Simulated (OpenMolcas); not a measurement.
**CH (SMILES [CH]) at 3 levels**

Aim: a comparison of 3 runs (UHF/6-31G**, UM06-2X/6-31G**, ROMP2/6-31G**) of CH. 

Program for the calculation: OpenMolcas 26.06.

### 1 The structure to begin with

CH: 2 atoms, total charge 0, spin state doublet. SMILES: `[CH]`. The C1–H2 distance was set to 1.950 Å, away from the relaxed value.

### 2 The energy at UHF/6-31G(d,p) (spherical functions) (run 1)

Input file calc.input:

```
&GATEWAY
BASLIB=$CurrDir
COORD
2
bohr
C      0.00000000     0.00000000    -1.57935751
H      0.00000000     0.00000000     2.10579741
BASIS=6-31Gss
GROUP=NoSym
&SEWARD
&SCF
UHF
SPIN=2
THRESHOLDS=1e-10 1e-07 1e-07 1e-05
PRORBITALS=1 1
```

The basis set 6-31G** is read from a file made from the Basis Set Exchange's data (not shown).

Started as:

```
$ export MOLCAS_MEM=1860
$ pymolcas calc.input > calc.log
```

The program printed:

```text
--- Start Module: gateway ---
[...]
--- Stop Module: gateway /rc=_RC_ALL_IS_WELL_ ---
--- Start Module: seward ---
[...]
      Basis functions           19
--- Stop Module: seward /rc=_RC_ALL_IS_WELL_ ---
--- Start Module: scf ---
[...]
       Convergence after  30 Iterations
[...]
::    Total SCF energy                                -38.1859691055
[...]
      Total spin, S                                     0.8125456914
[...]
      Total electronic charge=    7.000000
      Total            charge=   -0.000000
[...]
      Dipole Moment (debye):
      Origin of the operator (angstrom)=    0.0000    0.0000   -0.6847
                   X=  1.7780E-16               Y= -9.2324E-17               Z= -1.1043E-01           Total=  1.1043E-01
      Quadrupole Moment (debye*angstrom):
[...]
--- Stop Module: scf /rc=_RC_ALL_IS_WELL_ ---
[...]
```

Wall time 2.1 s (1 thread of Arm Neoverse V1, shared host); peak memory 0.37 GiB.

### 3 The energy at UM06-2X/6-31G(d,p) (spherical functions) (run 2)

Input file calc.inp:

```
&GATEWAY
BasLib=$CurrDir
Coord
2
bohr
C      0.00000000     0.00000000    -1.57935751
H      0.00000000     0.00000000     2.10579741
Basis=6-31Gss
Group=NoSym
&SEWARD
GridInput
Grid=UltraFine
End of Grid
&SCF
UHF
Spin=2
KSDFT=M062X
Thresholds=1e-10 1e-07 1e-07 1e-05
PrOrbitals=1 1
```

The basis set 6-31G** is read from a file made from the Basis Set Exchange's data (not shown).

Started as:

```
$ export MOLCAS_MEM=1860
$ pymolcas calc.inp > calc.log
```

The program printed:

```text
--- Start Module: gateway ---
[...]
--- Stop Module: gateway /rc=_RC_ALL_IS_WELL_ ---
--- Start Module: seward ---
[...]
      Basis functions           19
--- Stop Module: seward /rc=_RC_ALL_IS_WELL_ ---
--- Start Module: scf ---
[...]
       Convergence after 148 Iterations
[...]
::    Total KS-DFT energy                             -38.3575775478
[...]
      Total spin, S                                     0.6458754439
[...]
      Total electronic charge=    7.000000
      Total            charge=   -0.000000
[...]
      Dipole Moment (debye):
      Origin of the operator (angstrom)=    0.0000    0.0000   -0.6847
                   X=  5.3550E-08               Y=  4.4030E-10               Z= -1.9821E-01           Total=  1.9821E-01
      Quadrupole Moment (debye*angstrom):
[...]
--- Stop Module: scf /rc=_RC_ALL_IS_WELL_ ---
[...]
```

Wall time 43 s (1 thread of Arm Neoverse V1, shared host); peak memory 0.37 GiB.

### 4 The energy at ROMP2/6-31G(d,p) (spherical functions) (run 3)

Input file calc.input:

```
* CH ROMP2
&GATEWAY
BasLib = $CurrDir
Coord
2
bohr
C      0.00000000     0.00000000    -1.57935751
H      0.00000000     0.00000000     2.10579741
Basis = 6-31Gss
Group = NoSym
&SEWARD
&SCF
UHF
Spin = 2
Thresholds = 1e-10 1e-07 1e-07 1e-05
PrOrbitals = 1 1
&RASSCF
FileOrb = $Project.UnaOrb
Spin = 2
Nactel = 1 0 0
Inactive = 3
Ras2 = 1
OutOrbitals = Canonical
OrbListing = Nothing
&CASPT2
IPEA = 0.0
Frozen = 1
```

The basis set 6-31G** is read from a file made from the Basis Set Exchange's data (not shown).

Started as:

```
$ export MOLCAS_MEM=1860
$ pymolcas calc.input > calc.log
```

The program printed:

```text
--- Start Module: gateway ---
[...]
--- Stop Module: gateway /rc=_RC_ALL_IS_WELL_ ---
[...]
      Basis functions           19
[...]
       Convergence after  30 Iterations
[...]
::    Total SCF energy                                -38.1859691055
[...]
      Total spin, S                                     0.8125456914
[...]
--- Start Module: rasscf ---
[...]
      Number of active orbitals                  1
[...]
      Spin quantum number                      0.5
[...]
      Active orbitals                            1
[...]
      Number of CSFs                             1
[...]
      Number of root(s) required                 1
[...]
      Convergence after 10 iterations
[...]
      printout of CI-coefficients larger than  0.05 for root  1
      energy=     -38.143352
      conf/sym  1     Coeff  Weight
             1  u   1.00000 1.00000
      Natural orbitals and occupation numbers for root  1
      sym 1:   1.000000
      ************************************************************************************************************************
      *                                                    Final results                                                     *
[...]
::    RASSCF root number  1 Total energy:    -38.14335154
[...]
      Total electronic charge=    7.000000
      Total            charge=   -0.000000
[...]
      Dipole Moment (debye):
      Origin of the operator (angstrom)=    0.0000    0.0000   -0.6847
                   X= -2.9397E-15               Y=  3.1130E-15               Z= -5.4331E-01           Total=  5.4331E-01
      Quadrupole Moment (debye*angstrom):
[...]
--- Stop Module: rasscf /rc=_RC_ALL_IS_WELL_ ---
--- Start Module: caspt2 ---
[...]
 ###    WARNING: User changed nr of frozen orbitals.                         ###
 ###############################################################################
[...]
      E2 (Variational):          -0.0972640173
      Total energy:             -38.2406155523
[...]
      Reference weight:           0.94581
[...]
::    CASPT2 Root  1     Total energy:    -38.24061555
[...]
--- Stop Module: caspt2 /rc=_RC_ALL_IS_WELL_ ---
[...]
```

Run time: 2.8 s. Hardware: 1 thread of Arm Neoverse V1, shared host; peak memory 0.37 GiB.

### 5 The series

```csv
run,level,integration grid,frozen core orbitals,energy (Eh),dipole moment (D),HOMO energy (eV),LUMO energy (eV),wall time
1,UHF/6-31G** (spherical functions),–,–,-38.185969,0.11,-11.83,1.26,2.1 s
2,UM06-2X/6-31G** (spherical functions),UltraFine,–,-38.357578,0.20,-8.83,-2.62,43 s
3,ROMP2/6-31G** (spherical functions),–,1,-38.240616,–,–,–,2.8 s
```

### 6 Outcome

| quantity | value |
| --- | --- |
| run 3: total energy | -38.24062 Eh |

Spin contamination of the reference: run 1 ⟨S²⟩ = 1.47, run 2 ⟨S²⟩ = 1.06. Where it is this large, the reference is a mixture of spin states, and values that rest on it are in doubt. All runs together took 48 s, the longest 43 s.
